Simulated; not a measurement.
## FH2SSi−: structure from calculated spectroscopic constants

These gas-phase data were calculated for one isomer of FH2SSi− at PBE0-D3(BJ)/def2-SVPD (harmonic, unscaled wavenumbers; equilibrium rotational constants with average atomic masses):

- rotational constants: 21.92, 3.854, 3.407 GHz
- all wavenumbers above 1500 cm⁻¹: 2122, 2091

Candidates:

(1) `F[SiH-]S`, a singlet
(2) `F[SiH2][S-]`, a singlet

Task: Which candidate do the data belong to?

Result: Candidate (2). No mode falls between 2500 and 2800 cm⁻¹, where the S–H stretch of (1) would stand.

The same quantities for all candidates:

```
     rotational constants (GHz)  wavenumbers above 1500 cm⁻¹  E above the lowest, PBE0-D3(BJ)/def2-SVPD (kcal/mol)
(1)         16.77, 3.706, 3.189                   2700, 1908                                                  30.8
(2)         21.92, 3.854, 3.407                   2122, 2091                                                   0.0
```

Harmonic stretches to hydrogen usually lie a few per cent above observed fundamentals. Each candidate is one conformer. Programs: an electronic-structure code.

Timing: 4 timed runs behind this (inputs of 5 atoms) needed 25 s to 2.3 min of wall time each, on one thread of AMD EPYC (Zen 3). Launch command: `dft run input.yaml --threads 1 --pin off --max-ram 2610MiB --events-out events.jsonl --progress --plain --runs-dir runs`. The hosts were shared, so the times are rough. The program was a development build.
